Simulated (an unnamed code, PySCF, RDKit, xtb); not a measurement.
# Which structure has the formula CH3FO?, part 2 of 2

Given the formula CH3FO and nothing else, which arrangement of the atoms is the most stable in the gas at 298.15 K, and what are its properties?

xtb, the unnamed code and PySCF; isolated molecules. Earlier steps stand in the parts before.

**13. Frequencies after a tight-binding relaxation (GFN2-xTB)**

The input, start.xyz:

```xyz
6
c751a
C     -1.847814    -0.527597    -1.064537
F     -1.547524    -0.343378    -2.399751
O     -2.959579     0.187532    -0.706262
H     -2.745686     1.125159    -0.700686
H     -0.952091    -0.233678    -0.504834
H     -2.078729    -1.583776    -0.917513
```

The run is started by

```bash
$ xtb start.xyz --gfn 2 --ohess tight
```

Standard output, cut to the lines that bear on the results:

```text
* xtb version 6.7.1
[...]
          :  # basis functions                  15          :
[...]
          :  # electrons                        20          :
[...]
          :  Hamiltonian                  GFN2-xTB          :
[...]
          :  net charge                          0          :
          :  unpaired electrons                  0          :
[...]
   *** convergence criteria satisfied after 9 iterations ***
[...]
   *** GEOMETRY OPTIMIZATION CONVERGED AFTER 7 ITERATIONS ***
[...]
   *** convergence criteria satisfied after 3 iterations ***
[...]
         ::                     SUMMARY                     ::
         :::::::::::::::::::::::::::::::::::::::::::::::::::::
         :: total energy             -12.459976923550 Eh    ::
         :: gradient norm              0.000544667087 Eh/a0 ::
         :: HOMO-LUMO gap             13.463316416237 eV    ::
         ::.................................................::
         :: SCC energy               -12.525486180054 Eh    ::
         :: -> isotropic ES            0.036820195136 Eh    ::
         :: -> anisotropic ES          0.000884230791 Eh    ::
         :: -> anisotropic XC         -0.006393930705 Eh    ::
         :: -> dispersion             -0.001350966774 Eh    ::
         :: repulsion energy           0.065509256504 Eh    ::
         :: add. restraining           0.000000000000 Eh    ::
         :: total charge              -0.000000000000 e     ::
         :::::::::::::::::::::::::::::::::::::::::::::::::::::
[...]
        10        2.0000           -0.4526886             -12.3183 (HOMO)
        11                          0.0420791               1.1450 (LUMO)
[...]
     #   Z          covCN         q      C6AA      α(0)
     1   6          3.482     0.243    18.404     6.406
     2   9          0.783    -0.262    11.898     4.074
     3   8          1.658    -0.410    21.035     6.191
     4   1          0.805     0.317     0.673     1.289
     5   1          0.923     0.039     2.467     2.456
     6   1          0.924     0.073     2.051     2.240
[...]
          | TOTAL ENERGY              -12.459976923550 Eh   |
          | TOTAL ENTHALPY            -12.413113774693 Eh   |
          | TOTAL FREE ENERGY         -12.442321815958 Eh   |
          | GRADIENT NORM               0.000544651686 Eh/α |
[...]
```

**14. Electronic excitations (TD-CAM-B3LYP/def2-SVPD)**

An in-house driver calls PySCF's response routines at TD-CAM-B3LYP/def2-SVPD; it has no typed input.

Standard output:

```text
coarse grid: 5120 points
cycle   1  E = -214.6305032361  dE =  2.983e-01  |g| = 7.016e-01  |ddm| = 2.630e+00
cycle   2  E = -214.5959286162  dE =  3.457e-02  |g| = 8.632e-01  |ddm| = 1.108e+00
cycle   3  E = -214.7203258491  dE = -1.244e-01  |g| = 3.545e-02  |ddm| = 5.921e-01
cycle   4  E = -214.7205446180  dE = -2.188e-04  |g| = 1.037e-02  |ddm| = 3.975e-02
cycle   5  E = -214.7205658102  dE = -2.119e-05  |g| = 4.143e-03  |ddm| = 1.410e-02
cycle   6  E = -214.7205692915  dE = -3.481e-06  |g| = 1.319e-03  |ddm| = 4.704e-03
final grid: 50136 points
cycle   7  E = -214.7580564733  dE = -1.676e-05  |g| = 2.802e-03  |ddm| = 1.992e-02
cycle   8  E = -214.7580563099  dE =  1.635e-07  |g| = 3.132e-03  |ddm| = 5.096e-03
cycle   9  E = -214.7580579496  dE = -1.640e-06  |g| = 2.557e-04  |ddm| = 2.260e-03
cycle  10  E = -214.7580579602  dE = -1.069e-08  |g| = 1.185e-04  |ddm| = 3.036e-04
cycle  11  E = -214.7580579631  dE = -2.878e-09  |g| = 2.445e-05  |ddm| = 1.216e-04
cycle  12  E = -214.7580579632  dE = -1.024e-10  |g| = 1.320e-05  |ddm| = 2.612e-05
converged SCF energy = -214.7580579632

Static polarisability (au): isotropic 21.292, principal 19.915 20.927 23.033

Singlet excitations
state   eV       nm        f      main configurations
  1   8.0645    153.7   0.01087   H->L 0.90
  2   8.9371    138.7   0.01818   H-1->L 0.84
  3   9.4542    131.1   0.04215   H->L+1 0.83
  4   9.9652    124.4   0.00218   H->L+2 0.65, H-1->L+1 0.14
  5  10.1629    122.0   0.04175   H-1->L+1 0.34, H->L+3 0.31, H-2->L 0.12
  6  10.2363    121.1   0.07231   H->L+3 0.63, H-1->L+1 0.22
  7  10.2921    120.5   0.03220   H-2->L 0.70, H-1->L+1 0.22
  8  10.7419    115.4   0.00624   H-1->L+2 0.62, H-3->L 0.12

Triplet excitations (Tamm-Dancoff, eV): 7.7059 8.6058 9.1570
```

The roots found:

```
excited state  energy (eV)  strength
            1        8.065    0.0109
            2        8.937    0.0182
            3        9.454    0.0421
            4        9.965    0.0022
            5       10.163    0.0418
            6       10.236    0.0723
            7       10.292    0.0322
            8       10.742    0.0062
```

**15. NMR shieldings (GIAO PBE0/pcSseg-1)**

An in-house driver calls PySCF's response routines at GIAO PBE0/pcSseg-1; it has no typed input.

Standard output:

```text
coarse grid: 5120 points
cycle   1  E = -214.6109522603  dE =  3.086e-01  |g| = 7.060e-01  |ddm| = 1.894e+00
cycle   2  E = -214.5440729582  dE =  6.688e-02  |g| = 9.650e-01  |ddm| = 8.323e-01
cycle   3  E = -214.6928114077  dE = -1.487e-01  |g| = 3.733e-02  |ddm| = 4.894e-01
cycle   4  E = -214.6930482860  dE = -2.369e-04  |g| = 1.496e-02  |ddm| = 2.936e-02
cycle   5  E = -214.6930829486  dE = -3.466e-05  |g| = 5.902e-03  |ddm| = 1.062e-02
cycle   6  E = -214.6930876545  dE = -4.706e-06  |g| = 1.575e-03  |ddm| = 3.466e-03
final grid: 50136 points
cycle   7  E = -214.7277428878  dE = -1.969e-05  |g| = 7.295e-03  |ddm| = 1.096e-02
cycle   8  E = -214.7277350557  dE =  7.832e-06  |g| = 9.986e-03  |ddm| = 7.935e-03
cycle   9  E = -214.7277519104  dE = -1.685e-05  |g| = 4.511e-04  |ddm| = 4.755e-03
cycle  10  E = -214.7277519428  dE = -3.247e-08  |g| = 2.211e-04  |ddm| = 3.852e-04
cycle  11  E = -214.7277519511  dE = -8.294e-09  |g| = 5.512e-05  |ddm| = 1.258e-04
cycle  12  E = -214.7277519515  dE = -4.105e-10  |g| = 1.238e-05  |ddm| = 3.220e-05
converged SCF energy = -214.7277519515

GIAO shielding tensors (ppm)
atom      isotropic    diamagn.    paramagn.     s11        s22        s33       span
  0 C       83.130     246.417    -163.287     52.446     82.609    114.335     61.889
  1 F      328.046     471.686    -143.640    218.967    343.843    421.329    202.361
  2 O      247.242     383.871    -136.629    191.190    253.130    297.405    106.215
  3 H       29.273      31.507      -2.234     22.332     26.060     39.426     17.094
  4 H       26.038      31.921      -5.883     21.525     26.500     30.088      8.563
  5 H       26.185      28.045      -1.860     22.001     26.509     30.045      8.044
```

Isotropic shieldings, averaged over atoms that the bond graph makes equivalent (absolute, not shifts):

| atoms | shielding (ppm) |
| --- | --- |
| C1 | 83.1 |
| F2 | 328.0 |
| O3 | 247.2 |
| H4 | 29.27 |
| H5, H6 | 26.11 |

**16. The cation at the same geometry (PBE0/def2-TZVPD)**

The input, input.yaml:

```yaml
crystal:
  periodic: [false, false, false]
  atoms:
    - symbol: C
      position_ang: [-1.847814, -0.527597, -1.064537]
    - symbol: F
      position_ang: [-1.547524, -0.343378, -2.399751]
    - symbol: O
      position_ang: [-2.959579, 0.187532, -0.706262]
    - symbol: H
      position_ang: [-2.745686, 1.125159, -0.700686]
    - symbol: H
      position_ang: [-0.952091, -0.233678, -0.504834]
    - symbol: H
      position_ang: [-2.078729, -1.583776, -0.917513]
basis:
  gaussian: {orbitals: def2-TZVPD}
total_charge: 1
magnetization: {spin_polarized: true, initial_magnetization: 1}
hamiltonian: {xc: {name: PBE0}}
```

The run is started by

```bash
$ dft run input.yaml --threads 2 --pin off --max-ram 4350MiB --events-out events.jsonl --progress --plain --runs-dir runs
```

Standard output:

```text
Warning: RAYON_NUM_THREADS=2 ignored (pool sized by the plan → 2); use --threads N
[... 2 set-up lines as earlier in the session ...]
  parameter a = 0.25
  parameter kappa = 0.804
  parameter beta = 0.06672455060314922
  exchange = (1 - a)*pbe_x(kappa = kappa, mu = beta*pi^2/3) + a*exact_x
  correlation = pbe_c(beta = beta)
708 factors; their error is unknown
mean field evaluation 1: about -5825.7307 eV, gradient 5.2e1 eV
mean field evaluation 2: about -5814.6161 eV, gradient 7.6e1 eV
mean field evaluation 4: about -5833.6453 eV, gradient 1.3e1 eV
mean field evaluation 8: about -5834.1913 eV, gradient 6.8e-1 eV
mean field evaluation 16: about -5834.2006 eV, gradient 2.9e-3 eV
mean field -5834.20057134 eV, -214.4029164334 hartree, gradient 3.2e-5 eV, S^2 0.756608; 2 other end points of the search recorded, 0 dependent functions left out
reference -5834.20060141 eV, -214.4029175386 hartree; 13, 12 occupied and 131, 132 virtual orbitals, 708 factors
Total energy: -5834.20060141 eV, -214.4029175386 hartree
```

It took 3.3 s on 2 threads of Arm Neoverse V1, shared host.

Difference from the parent: 12.00 eV.

**17. The anion at the same geometry (PBE0/def2-TZVPD)**

The input, input.yaml:

```yaml
crystal:
  periodic: [false, false, false]
  atoms:
    - {symbol: C, position_ang: [-1.847814, -0.527597, -1.064537]}
    - {symbol: F, position_ang: [-1.547524, -0.343378, -2.399751]}
    - {symbol: O, position_ang: [-2.959579, 0.187532, -0.706262]}
    - {symbol: H, position_ang: [-2.745686, 1.125159, -0.700686]}
    - {symbol: H, position_ang: [-0.952091, -0.233678, -0.504834]}
    - {symbol: H, position_ang: [-2.078729, -1.583776, -0.917513]}
basis:
  gaussian:
    orbitals: def2-TZVPD
total_charge: -1
magnetization:
  spin_polarized: true
  initial_magnetization: 1
hamiltonian:
  xc: {name: PBE0}
scf:
  lower_state_search: "off"
```

The run is started by

```bash
$ dft run input.yaml --threads 2 --pin off --max-ram 4350MiB --events-out events.jsonl --progress --plain --runs-dir runs
```

Standard output, cut to the lines that bear on the results:

```text
Warning: RAYON_NUM_THREADS=2 ignored (pool sized by the plan → 2); use --threads N
[... 2 set-up lines as earlier in the session ...]
[...]
708 factors; their error is unknown
[...]
a density is far from that of the atoms, so the factors are made again for it
1006 factors; integrals over basis functions are off by at most 8.9e-4 eV
[...]
mean field -5845.05279359 eV, -214.8017282454 hartree, gradient 2.3e-6 eV, S^2 0.750170; 0 other end points of the search recorded, 0 dependent functions left out
reference -5845.05281907 eV, -214.8017291818 hartree; 14, 13 occupied and 130, 131 virtual orbitals, 1006 factors
Total energy: -5845.05281907 eV, -214.8017291818 hartree
Checks for a lower state left out: stability, starts, cluster_reference, orbital_swaps, neighbouring_geometries, increment
```

Wall time 3.6 s (2 threads of Arm Neoverse V1, shared host).

Parent less the species with the added electron: -1.14 eV. The extra electron isn't bound at this geometry, so the number measures the basis, not the molecule.

**18. The triplet at the same geometry (PBE0/def2-TZVPD)**

Changes to input.yaml since step 17:

```diff
@@ -10,11 +10,4 @@
 basis:
-  gaussian:
-    orbitals: def2-TZVPD
-total_charge: -1
-magnetization:
-  spin_polarized: true
-  initial_magnetization: 1
-hamiltonian:
-  xc: {name: PBE0}
-scf:
-  lower_state_search: "off"
+  gaussian: {orbitals: def2-TZVPD}
+magnetization: {spin_polarized: true, initial_magnetization: 2}
+hamiltonian: {xc: {name: PBE0}}
```

The run is started by

```bash
$ dft run input.yaml --threads 2 --pin off --max-ram 4350MiB --events-out events.jsonl --progress --plain --runs-dir runs
```

Standard output, cut to the lines that bear on the results:

```text
Warning: RAYON_NUM_THREADS=2 ignored (pool sized by the plan → 2); use --threads N
[... 7 set-up lines as earlier in the session ...]
708 factors; their error is unknown
mean field evaluation 1: about -5834.3669 eV, gradient 3.1e1 eV
mean field evaluation 2: about -5820.2379 eV, gradient 6.8e1 eV
mean field evaluation 4: about -5838.2228 eV, gradient 7.9e0 eV
mean field evaluation 8: about -5838.5650 eV, gradient 8.9e-1 eV
mean field evaluation 16: about -5838.5842 eV, gradient 1.1e-2 eV
mean field evaluation 32: about -5838.0734 eV, gradient 5.1e0 eV
mean field -5838.58418943 eV, -214.5640114271 hartree, gradient 4.3e-5 eV, S^2 2.005579; 2 other end points of the search recorded, 0 dependent functions left out
reference -5838.58422500 eV, -214.5640127341 hartree; 14, 12 occupied and 130, 132 virtual orbitals, 708 factors
Total energy: -5838.58422500 eV, -214.5640127341 hartree
```

Wall time 3.6 s (2 threads of Arm Neoverse V1, shared host).

It lies 7.61 eV above the singlet.

**19. Stability of the closed-shell solution (PBE0/def2-SVP)**

The input, input.xyz:

```xyz
6

C     -1.847814    -0.527597    -1.064537
F     -1.547524    -0.343378    -2.399751
O     -2.959579     0.187532    -0.706262
H     -2.745686     1.125159    -0.700686
H     -0.952091    -0.233678    -0.504834
H     -2.078729    -1.583776    -0.917513
```

The input, calc.py:

```python
from pyscf import gto, dft

mol = gto.Mole()
mol.atom = 'input.xyz'
mol.max_memory = 3100
mol.verbose = 3
mol.basis = 'def2-svp'
mol.charge = 0
mol.spin = 0
mol.build()

mf = dft.RKS(mol)
mf.xc = 'pbe0'
mf = mf.density_fit(auxbasis='def2-universal-jkfit')
mf.max_cycle = 100
mf.grids.level = 3
mf.kernel()
if not mf.converged:
    mf = mf.newton().run(mf.mo_coeff, mf.mo_occ)

e_final = mf.e_tot
print('E(%s) = %.9f' % ('PBE0', e_final))
mo_i, mo_e, stable_i, stable_e = mf.stability(internal=True, external=True, return_status=True)
print('stable: internal', stable_i, 'external', stable_e)
```

The run is started by

```bash
$ OMP_NUM_THREADS=2 python calc.py
```

Standard output:

```text
converged SCF energy = -214.579728155991
E(PBE0) = -214.579728156
<class 'pyscf.df.df_jk.DFRKS'> wavefunction is stable in the internal stability analysis
<class 'pyscf.df.df_jk.DFRKS'> wavefunction is stable in the real -> complex stability analysis
<class 'pyscf.df.df_jk.DFRKS'> wavefunction is stable in the RHF/RKS -> UHF/UKS stability analysis
stable: internal True external True
```

**20. What came out**

The summary covers parts 1 to 2.

```
                                                    quantity                                                                  value
                                      lowest structure found                                                       OCF, singlet, C1
                                               next finalist                                COF, singlet, 80.2 kcal/mol higher in G
                   share at equilibrium, among the finalists                                                                100.0 %
                                                      funnel  8 starts, 6 minima at GFN2-xTB, 8 screening runs, 3 relaxed, 2 ranked
harmonic wavenumbers, lowest and highest (PBE0-D4/def2-TZVP)                                                      392 and 3852 cm⁻¹
                         rotational constants, same geometry                                             1.537, 0.3458, 0.3058 cm⁻¹
                             dipole moment (PBE0/def2-TZVPD)                                                                 1.82 D
                               HOMO energy (PBE0/def2-TZVPD)                                                               -9.20 eV
                               LUMO energy (PBE0/def2-TZVPD)                                                                0.12 eV
                             HOMO–LUMO gap (PBE0/def2-TZVPD)                                                                9.32 eV
                  lowest excitation (TD-CAM-B3LYP/def2-SVPD)                                                    8.06 eV (f = 0.011)
                strongest of the states computed, same level                                                   10.24 eV (f = 0.072)
         lowest triplet excitation, same level, Tamm-Dancoff                                                                7.71 eV
                                  vertical ionisation energy                                                               12.00 eV
                                  vertical electron affinity                     -1.14 eV (unbound: the value depends on the basis)
                               vertical triplet less singlet                                                               +7.61 eV
```

**Reading.** `OCF` comes out lowest. The margin of 80.2 kcal/mol over the next finalist is beyond the usual error of the last level; it says nothing of structures that weren't ranked. GFN2-xTB, HF/STO-3G, r2SCAN-D4/def2-SVP, PBE0-D4/def2-TZVP, HF/def2-TZVPP and MP2/def2-TZVPP already put its bonding pattern lowest among the structures in one piece. The search is not exhaustive (a finite list of starts, one conformer a finalist), so a lower isomer can't be ruled out. Patterns outside the rules of the enumeration were met only by chance.
